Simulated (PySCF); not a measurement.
Molecule: `FC(F)OC=S`, C2H2F2OS.

Bonds (- single, = double, # triple, : aromatic): F1-C2, C2-F3, C2-O4, O4-C5, C5=S6. C2 carries H7; C5 carries H8.

Frames of a GFN2-xTB Langevin trajectory at 400 K; GIAO PBE0/pcSseg-1 shieldings in PySCF 2.14.0 with density-fitted response routines, gas phase, non-relativistic; equivalent atoms averaged within each frame.

δ = σ(ref) − σ, references computed at the same level: $^{19}$F (170.95 ppm) against CFCl3; $^{13}$C (186.93 ppm) and $^{1}$H (31.72 ppm) against TMS; $^{17}$O (336.08 ppm) vs H2O; $^{33}$S (503.73 ppm) against CS2. The references are static minima.

How do the shifts (ppm) fluctuate along the trajectory?

Answers


```tsv
time (fs)	F1/F3	C5	C2	O4	S6	H8	H7
250	-95.7	207.3	121.5	309.8	553	9.24	7.59
425	-92.8	208.4	112.8	273.2	619	11.09	7.66
625	-102.4	218.9	125.9	359.1	625	9.02	6.94
800	-97.3	214.0	119.8	327.8	538	8.63	7.11
1000	-112.7	208.4	118.0	309.0	524	9.31	6.61
mean of frames	-100.2	211.4	119.6	315.8	572	9.45	7.18
standard deviation	7.8	4.9	4.8	31.3	47	0.95	0.44
```

5 frames give an uncertainty of the mean of about the standard deviation over 2.2 at best, since frames this close in time may not be independent; classical motion lacks zero-point vibration, and the reference would need the same averaging.

Run times: 5 timed runs behind this (PBE0/pcSseg-1 NMR shielding; inputs of 8 atoms) took 6.4 to 6.7 s of wall time each (median 6.6 s), on one thread of Intel Xeon Platinum 8375C. The hosts were shared with other jobs, which can slow a run.
